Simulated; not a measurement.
A nudged elastic band was laid between two geometries of CH₅FSi (8 atoms, charge 0, multiplicity 1).

The calculation used an electronic-structure code, RKS PBE-D4/def2-SVP.

```json
{
  "movable images": "5",
  "climbing image": "yes",
  "spring": "5.0 eV/Å²",
  "optimiser": "quadratic models (default)",
  "start path": "through a guess of the saddle point",
  "force threshold": "0.05 eV/Å",
  "iteration limit": "60",
  "end points": "relaxed"
}
```

Image 0:

```xyz
8
Properties=species:S:1:pos:R:3
Si 0.193 -0.044 0.130
H 0.556 -0.262 1.573
H 1.436 0.207 -0.678
F -0.733 1.312 0.050
C -0.770 -1.499 -0.553
H -1.685 -1.691 0.042
H -1.069 -1.324 -1.606
H -0.141 -2.414 -0.522
```

Image 6:

```xyz
8
Properties=species:S:1:pos:R:3
Si 0.004 0.248 -1.007
H 1.329 -0.390 1.562
H 1.571 -0.011 0.930
F -1.147 1.228 -0.319
C -0.842 -1.441 -0.703
H -1.372 -1.496 0.271
H -1.615 -1.557 -1.498
H -0.141 -2.296 -0.800
```

(1) Which bonds break or form, and what moves?

(2) What energy profile does the band end with?

(3) What is the geometry of the highest image?

Results:

(1) Bonds broken: Si1–H2, Si1–H3. Bonds formed: H2–H3. CH5FSi becomes CH3FSi + H2.

(2) It converged. The highest image is number 4 of 0 to 6, 64.4 kcal/mol above the first end and 15.8 kcal/mol above the last; the last end lies 48.6 kcal/mol above the first. Neighbouring images differ by up to 1.3 eV, so the band resolves the path poorly. A vibrational analysis at the climbing image gives one clearly imaginary mode, 1123i cm⁻¹: a first-order saddle point. The orbitals stay closed-shell, which can raise the energy where a bond breaks towards radicals; this wasn't checked here.

```json
{"image": "0", "path coordinate (Å)": "0.00", "energy (kcal/mol)": "0.0", "Si1–H2 (Å)": "1.50", "Si1–H3 (Å)": "1.50", "H2–H3 (Å)": "2.46"}
{"image": "1", "path coordinate (Å)": "0.41", "energy (kcal/mol)": "2.0", "Si1–H2 (Å)": "1.50", "Si1–H3 (Å)": "1.50", "H2–H3 (Å)": "2.36"}
{"image": "2", "path coordinate (Å)": "0.83", "energy (kcal/mol)": "13.8", "Si1–H2 (Å)": "1.48", "Si1–H3 (Å)": "1.49", "H2–H3 (Å)": "2.02"}
{"image": "3", "path coordinate (Å)": "1.24", "energy (kcal/mol)": "43.5", "Si1–H2 (Å)": "1.55", "Si1–H3 (Å)": "1.47", "H2–H3 (Å)": "1.58"}
{"image": "4", "path coordinate (Å)": "1.65", "energy (kcal/mol)": "64.4", "Si1–H2 (Å)": "1.76", "Si1–H3 (Å)": "1.53", "H2–H3 (Å)": "1.18"}
{"image": "5", "path coordinate (Å)": "2.37", "energy (kcal/mol)": "49.3", "Si1–H2 (Å)": "2.41", "Si1–H3 (Å)": "2.13", "H2–H3 (Å)": "0.79"}
{"image": "6", "path coordinate (Å)": "3.08", "energy (kcal/mol)": "48.6", "Si1–H2 (Å)": "2.96", "Si1–H3 (Å)": "2.50", "H2–H3 (Å)": "0.78"}
```

(3) 
```xyz
8
Properties=species:S:1:pos:R:3
Si 0.159 0.159 -0.485
H 0.751 -0.431 1.065
H 1.475 0.112 0.302
F -0.834 1.349 0.085
C -0.804 -1.474 -0.599
H -1.526 -1.616 0.227
H -1.354 -1.499 -1.561
H -0.080 -2.314 -0.599
```

Time of the run: 87 s on 1 thread of Arm Neoverse V2 (shared host), peak memory 0.12 GiB.
